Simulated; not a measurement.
NO2, charge -1, singlet, geometry from GFN2-xTB (a state made from the parent by changing its charge) (a gas-phase anion, which may not be bound at this level). Base run: the program with HF/STO-3G.

Geometry (Å):
```xyz
3

O      1.0843    -0.2114    -0.0002
N      0.0042     0.4602     0.0115
O     -1.0880    -0.1913    -0.0099
```
Charge -1, spin multiplicity 1.
All else is at the program's defaults.
Base energy -201.16188 Eh.

The base run was repeated with changes; each row names its change, and settings that it needs were set with it.

```
change                                                            ΔE vs base (eV)  <S^2>
----------------------------------------------------------------  ---------------  -----
base                                                                         0.00  0.000
charge = 1; multiplicity = 1                                                  [?]  0.000
charge = 0; multiplicity = 4                                                  [?]    [?]
charge = -1; multiplicity = 5                                               11.55  6.018
charge = -2; multiplicity = 2                                               16.86  0.752
charge = -1; multiplicity = 3                                                 [?]    [?]
charge = -1; multiplicity = 3; reference = restricted open-shell             0.78  2.000
charge = 0; multiplicity = 2; reference = restricted open-shell             -3.94  0.750
charge = -2; multiplicity = 2; reference = restricted open-shell            16.88  0.750
charge = 0; multiplicity = 4; reference = restricted open-shell             -3.94  3.750
charge = 0; multiplicity = 2                                                -4.73  1.345
reference = unrestricted                                                    -0.54  0.630
```

### Question
Fill in the missing entries.

### Answer

- charge = 1; multiplicity = 1, ΔE vs base (eV): 7.56
- charge = 0; multiplicity = 4, ΔE vs base (eV): -4.04
- charge = 0; multiplicity = 4, <S^2>: 3.760
- charge = -1; multiplicity = 3, ΔE vs base (eV): 0.73
- charge = -1; multiplicity = 3, <S^2>: 2.006

All states are at the same geometry, so the differences are vertical. Another spin state of an ion may lie lower. Anions depend strongly on diffuse functions, and one that lies above the neutral species isn't bound at this level. A row whose <S^2> is well above S(S+1) is a mixture of spin states.
